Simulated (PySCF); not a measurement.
**EPR parameters of C5H9O**

Species: C5H9O (doublet state).
Numbering: `[CH2:1]=[C:2][O:3][CH:4]([CH3:5])[CH3:6]` (hydrogens: H7, H8 on C1; H9 on C4; H10, H11, H12 on C5; H13, H14, H15 on C6)

Structure used (GFN2-xTB), in Å, numbered top down from 1:
```xyz
15
C5H9O angstrom
C      2.6623   -0.2520   -0.2256
C      1.8351    0.5895   -0.7886
O      0.5621    0.7726   -0.9689
C     -0.3967    0.1767   -0.0545
C     -0.9037   -1.1265   -0.6611
C     -1.5158    1.1859    0.1525
H      2.3723   -1.2434    0.1238
H      3.7146   -0.0371   -0.1672
H      0.1199   -0.0239    0.8939
H     -1.3991   -0.9240   -1.6075
H     -0.0772   -1.8093   -0.8428
H     -1.6105   -1.6015    0.0148
H     -2.2597    0.7822    0.8342
H     -1.9886    1.4105   -0.8003
H     -1.1194    2.1083    0.5700
```

The hyperfine couplings belong to this conformer and change with its torsions.

Method used: UKS B3LYP, pcH-1 on C H O, non-relativistic, mean-field spin-orbit, GIAO (PySCF). Isolated species at its GFN2-xTB geometry (one conformer only). A GFN2-xTB geometry isn't a minimum of the functional, and hyperfine couplings can be far from their values at a DFT geometry. The frame is twisted about the C1–C2 bond at this geometry (dihedral H7–C1–C2–O3 = 13°); couplings at other torsion angles weren't computed. No stability test was run, so a lower SCF solution isn't excluded.

```
g1, g2, g3                      : 2.00135, 2.00209, 2.00333
g_iso                           : 2.00226
Form of g                       : rhombic: the two nearest values differ by 37 % of g3 − g1
⟨S²⟩                            : 0.7559 (exact 0.7500)
HOMO–LUMO gap, α and β orbitals : 6.53, 4.77 eV
Total energy                    : -271.09344 Eh
```

Hyperfine couplings atom by atom, in 10⁻⁴ cm⁻¹; T1 to T3 are the principal values of the dipolar part (1 × 10⁻⁴ cm⁻¹ = 2.998 MHz):

```json
{"atom": "C1", "isotope": "13C", "a_iso": "19.5", "T1": "-5.4", "T2": "-1.0", "T3": "6.4", "Mulliken spin population": "-0.09"}
{"atom": "C2", "isotope": "13C", "a_iso": "142.2", "T1": "-25.0", "T2": "-19.3", "T3": "44.2", "Mulliken spin population": "0.89"}
{"atom": "O3", "isotope": "17O", "a_iso": "-49.5", "T1": "-9.6", "T2": "4.7", "T3": "4.9", "Mulliken spin population": "0.05"}
{"atom": "C4", "isotope": "13C", "a_iso": "13.2", "T1": "-2.5", "T2": "-2.2", "T3": "4.7", "Mulliken spin population": "0.06"}
{"atom": "C5", "isotope": "13C", "a_iso": "1.6", "T1": "-0.4", "T2": "-0.3", "T3": "0.6", "Mulliken spin population": "0.00"}
{"atom": "C6", "isotope": "13C", "a_iso": "-0.9", "T1": "-0.2", "T2": "-0.1", "T3": "0.3", "Mulliken spin population": "0.00"}
{"atom": "H7", "isotope": "1H", "a_iso": "46.8", "T1": "-1.9", "T2": "-0.5", "T3": "2.3", "Mulliken spin population": "0.08"}
{"atom": "H8", "isotope": "1H", "a_iso": "21.4", "T1": "-2.9", "T2": "-1.6", "T3": "4.5", "Mulliken spin population": "0.02"}
{"atom": "H9", "isotope": "1H", "a_iso": "-1.5", "T1": "-1.8", "T2": "-0.5", "T3": "2.3", "Mulliken spin population": "0.00"}
{"atom": "H10", "isotope": "1H", "a_iso": "0.3", "T1": "-0.6", "T2": "-0.4", "T3": "1.0", "Mulliken spin population": "0.00"}
{"atom": "H11", "isotope": "1H", "a_iso": "0.3", "T1": "-0.8", "T2": "-0.5", "T3": "1.3", "Mulliken spin population": "0.00"}
{"atom": "H12", "isotope": "1H", "a_iso": "3.5", "T1": "-0.4", "T2": "-0.3", "T3": "0.7", "Mulliken spin population": "0.01"}
{"atom": "H13", "isotope": "1H", "a_iso": "0.6", "T1": "-0.4", "T2": "-0.3", "T3": "0.7", "Mulliken spin population": "0.00"}
{"atom": "H14", "isotope": "1H", "a_iso": "0.1", "T1": "-0.6", "T2": "-0.4", "T3": "1.0", "Mulliken spin population": "0.00"}
{"atom": "H15", "isotope": "1H", "a_iso": "0.2", "T1": "-0.6", "T2": "-0.5", "T3": "1.2", "Mulliken spin population": "0.00"}
```

The largest Mulliken spin populations are on C2 (+0.89), C1 (-0.09) and H7 (+0.08). No atom but C2 exceeds +0.15. The positive populations add up to 1.10 and the negative ones to -0.10, together 2S = 1.

Axes: g1 points within 11° of the C2–O3 bond.

Under fast tumbling the dipolar parts average out, and these isotropic splittings remain: 1 × 1H (H7, I = 1/2, 2 lines) with 5.00 mT, 1 × 1H (H8, I = 1/2, 2 lines) with 2.29 mT, 1 × 1H (H9, I = 1/2, 2 lines) with 0.16 mT and 6 × 1H (H10 (×6), I = 1/2, 7 lines) with 0.09 mT.

Class means assume fast exchange of nuclei equivalent by connectivity; if that motion is slow, each nucleus keeps its own coupling. The six 1H nuclei of mean +2.4 MHz run from 0.2 to 10.5 MHz in the frozen geometry.

The 13C coupling of C2 (426.2 MHz) shows only in satellite lines or after enrichment, since that isotope makes up about 1.07 % of natural carbon.

The 17O coupling of O3 (-148.3 MHz) shows only in satellite lines or after enrichment, since that isotope makes up about 0.038 % of natural oxygen.

Time and hardware: the PySCF run behind this (15 atoms in its input) took 33 s of wall time on one thread of Arm Neoverse V2, with a peak memory of 0.87 GiB. The host was shared, so the time is rough.
